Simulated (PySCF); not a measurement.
Consider 2-propanethiol, `CC(C)S` (C3H8S). Atom numbers as in the mapped SMILES `[CH3:1][CH:2]([CH3:3])[SH:4]`.

Energies: ωB97X-D3(BJ)/ma-def2-TZVP (PySCF, density fitting, integration grid level 2) on PBE0-D3(BJ)/def2-SVP structures. ωB97X-D3(BJ) is ωB97X-V with D3(BJ) in place of VV10. Zero-point and thermal terms (298.15 K, 1 bar) come from unscaled PBE0-D3(BJ)/def2-SVP harmonic frequencies, with soft modes damped to free rotors in the entropy.

Task: What are the vertical and the adiabatic ionisation energy for forming the radical cation?

Result: 9.22 eV vertical and 9.11 eV adiabatic, the latter with zero-point energy.

Task: Where does the unpaired spin of the relaxed radical cation sit?

Result: S4 (thiol sulfur) 0.95 (intrinsic atomic orbital populations).

Task: What oxidation potential follows in water (IEF-PCM), given that Fc+/Fc comes at 4.52 V absolute with this functional and basis?

Result: In the gas phase ΔG of oxidation is 9.082 eV, and solvation is -13.9 kJ/mol for the parent and -257.1 kJ/mol for the product, so the absolute potential is 6.56 V, or 2.05 V against Fc+/Fc. Fc+/Fc in water, 4.52 V, is ωB97X-D3(BJ)/ma-def2-TZVP on PBE0-D3(BJ)/def2-SVP structures with GFN2-xTB thermal terms. Benchmark calculations put it near 5.0 V in acetonitrile and DMSO, so it is about 0.5 V low, and the value against it can read up to that much too high. The solvent is electrostatics only, on gas-phase structures; the absolute scale refers to an electron at rest in vacuum.

Task: How far is −ε(HOMO) from the vertical value by ΔSCF?

Result: −ε(HOMO) = 9.24 eV, which is 0.02 eV above the ΔSCF value.

Differences come from unrounded values, so a last digit can differ from that of the printed terms.

Run time: the PySCF run behind this (12 atoms in its input) needed 11 min of wall time on one thread of Intel Xeon Platinum 8488C, with a peak memory of 0.76 GiB. The host was shared with other jobs.
